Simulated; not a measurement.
Seven cases of atomisation energy of first-row species (electronic energies, kcal/mol); geometries: B3LYP-D3(BJ)/def2-TZVP. The cases were drawn at random from those of this class that have a high level and all functionals, leaving out states under which another spin lies or may lie. Left out are anions, K, Ca, elements past Kr, ionisation of Li, Na and Mg, pi-pi* triplets of linear molecules and other triplets made from a closed-shell parent. Runs that doubt their state, and full CI more than 15 mEh from coupled cluster, are set aside; a case stays where another high level and all functionals remain. AFQMC serves as high level only in triple zeta or larger, with a steady walk, a bar under 0.8 kcal/mol and agreement with other high levels or trials where they ran; where none ran, an unstable determinant or (outside 3d species) a high T1 diagnostic also bars it, so strongly correlated cases are thinned. No case was kept or dropped by the size of a functional's miss. High levels with a bar over 0.5 kcal/mol are left out too, and the seventh case lies inside the range of the six. Affinities count positive where energy is released, gaps as the second state minus the first. B3LYP is by the program in def2-TZVPD. High levels: P = CCSD(T)/CBS(cc-pVQZ,cc-pV5Z) + [CCSDT(Q) - CCSD(T)]/cc-pVDZ + core + X2C; Q = CCSD(T)/CBS(cc-pVQZ,cc-pV5Z) + [CCSDT(Q) - CCSD(T)]/cc-pVQZ + [CCSDTQ - CCSDT(Q)]/cc-pVDZ + core + X2C; R = CCSD(T)/CBS(cc-pVTZ,cc-pVQZ) + [CCSDT(Q) - CCSD(T)]/cc-pVDZ + core + X2C; S = CCSD(T)/CBS(cc-pVTZ,cc-pVQZ) + [CCSDT(Q) - CCSD(T)]/cc-pVTZ + core + X2C. Radicals and triplets start from unrestricted determinants; spin-orbit coupling is neglected. CBS(X,Y): correlation extrapolated as X^-3, Hartree-Fock from the larger set (Q,5: extrapolated as (X+1)exp(-9√X)). A bracket is a step between two methods taken in the basis named. The functionals are non-relativistic, so their misses hold any scalar relativity. 'core' is core correlation in cc-pwCVTZ, 'X2C' scalar relativity in cc-pVTZ-DK, both at CCSD(T). For partners of very few electrons the exact lower level stands in for a higher one. The UHF reference of C2H2B (BC#[C], doublet) is spin-contaminated (<S^2> up to 0.03 over the pure value in the sets run).

| case | B3LYP | level | high level |
|---|---|---|---|
| C3H7F (SMILES CCCF) | 1008.8 | R | 1017.1 |
| C3H3 (SMILES [CH]1C=C1, doublet) | 573.9 | P | 574.8 |
| CH2O (SMILES C=O) | 373.0 | Q | 374.2 |
| BHF (SMILES [BH]F, doublet) | 235.8 | Q | 233.2 |
| C2H2B (SMILES BC#[C], doublet) | 453.9 | S | 448.5 |
| C3H4O (SMILES O=C1CC1) | 802.3 | R | 807.4 |
| C3H8 (propane, SMILES CCC) | 1002.0 | R | withheld |

Q: Fit a straight line from B3LYP to the high level over the first six rows by least squares, predict the seventh, and compare with the calculation.

A: Means: B3LYP 574.62, high level 575.87. Sxx = 410374, Sxy = 416429, slope 1.0148, intercept -7.25 kcal/mol; residual standard deviation 2.9 kcal/mol. Seventh row: 1.0148·(1002.0) -7.25 = 1009.6 kcal/mol. The calculation gave 1008.7 kcal/mol: the line differs from it by +0.9, B3LYP itself by -6.7.
